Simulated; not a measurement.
Input file for the program: R-B2PLYP/def2-TZVPPD on SiH4 (SMILES [SiH4]). Files ending in .json are basis or fitting sets from the Basis Set Exchange.

Input:
```yaml
crystal:
  periodic: [false, false, false]
  atoms:
    - {symbol: Si, position_ang: [0.28503007, -0.06825027, 0.05125977]}
    - {symbol: H, position_ang: [1.12559523, 1.00353475, 0.62741118]}
    - {symbol: H, position_ang: [-1.14374990, 0.22837291, 0.29482541]}
    - {symbol: H, position_ang: [0.63804009, -1.36812702, 0.66242898]}
    - {symbol: H, position_ang: [0.52258807, -0.13895291, -1.41043215]}
basis:
  gaussian:
    orbitals: def2-TZVPPD.json
hamiltonian:
  xc: {name: B2PLYP}
magnetization: {spin_polarized: false}
correlation: {electrons: outside_noble_gas}
scf: {lower_state_search: off}
```

What total energy does the run end on?

-291.7601 hartree.
